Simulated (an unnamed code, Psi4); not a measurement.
**A small benchmark: atomisation enthalpy at 298 K**

6 molecules holding an element from Na to Cl; the atomisation enthalpy at 298 K in kJ/mol, computed less measured. Shapes, held fixed at every level: PBE0-D4/def2-TZVP. Flexible molecules stand in one conformer, not always the lowest. Thermal terms are harmonic and unscaled (PBE0-D4/def2-TZVP); the spin-orbit lowering of the free atoms is taken from their spectra. Programs: unnamed code, Psi4 1.11. A level may come from different programs for different species; with the same settings they agree closely. Measured values: Active Thermochemical Tables, CRC Handbook of Chemistry and Physics, NIST-JANAF tables.

Levels: A = B3LYP-D4/def2-TZVPP; B = wB97M-V/def2-TZVPP; C = MP2/6-31G* (spherical functions); D = CCSD/def2-TZVPP.

```
                    molecule  from tabulated heats    A    B     C     D
      H2S (hydrogen sulfide)                   733   -3   +7  -141   -28
C2H4Cl2 (1,2-dichloroethane)                  2678  -20   +7  -219  -124
    C3H7Cl (1-chloropropane)                  3930   -6   +8  -321  -142
     C4H9Cl (1-chlorobutane)                  5105  -10   +9  -411  -185
      C4H10S (1-butanethiol)                  5412   -4  +16  -478  -194
    C4H10S (diethyl sulfide)                  5408   -2  +15  -470  -200
```

Question: Sum up the errors.

Answer: 
```json
{"level": "B3LYP-D4/def2-TZVPP", "kind": "global hybrid", "mean error": "-7.5", "mean absolute error": "7.5", "worst case": "C2H4Cl2"}
{"level": "wB97M-V/def2-TZVPP", "kind": "range-separated hybrid", "mean error": "+10.3", "mean absolute error": "10.3", "worst case": "C4H10S (1-butanethiol)"}
{"level": "MP2/6-31G* (spherical functions)", "kind": "perturbation theory", "mean error": "-340.0", "mean absolute error": "340.0", "worst case": "C4H10S (1-butanethiol)"}
{"level": "CCSD/def2-TZVPP", "kind": "coupled cluster or CI", "mean error": "-145.5", "mean absolute error": "145.5", "worst case": "C4H10S (diethyl sulfide)"}
```

On this set B3LYP-D4/def2-TZVPP has the smallest mean absolute error and MP2/6-31G* (spherical functions) the largest. B3LYP-D4/def2-TZVPP is too low in 6 of 6; wB97M-V/def2-TZVPP is too high in 6 of 6; MP2/6-31G* (spherical functions) is too low in 6 of 6; CCSD/def2-TZVPP is too low in 6 of 6. The heats of C3H7Cl, C4H9Cl come from older tables and can be uncertain by 10 kJ/mol or more. Heats of the atoms come from ATcT where it has them. The levels differ in basis as well as in method. For wB97M-V/def2-TZVPP and MP2/6-31G* (spherical functions) and CCSD/def2-TZVPP the error tends to grow with the atomisation enthalpy. Correlated wave functions converge slowly with the basis. CCSD also lacks the triples, which bind further. The set is small.

Cost: timed runs on various AMD EPYC, Arm Neoverse and Intel Xeon processors (where recorded). Of these: B3LYP-D4/def2-TZVPP single point in the unnamed code (6 runs, 3 to 15 atoms), 0.25 to 8 s each on 2 to 4 threads; wB97M-V/def2-TZVPP single point in the unnamed code (6 runs, 3 to 15 atoms), 0.7 to 18 s each on 2 to 4 threads; PBE0-D4/def2-TZVP vibrational analysis in the unnamed code (6 runs, 3 to 15 atoms), 2.9 s to 4.7 min each on 2 to 4 threads. Some hosts were shared, so the times are rough. The unnamed code was a development build.
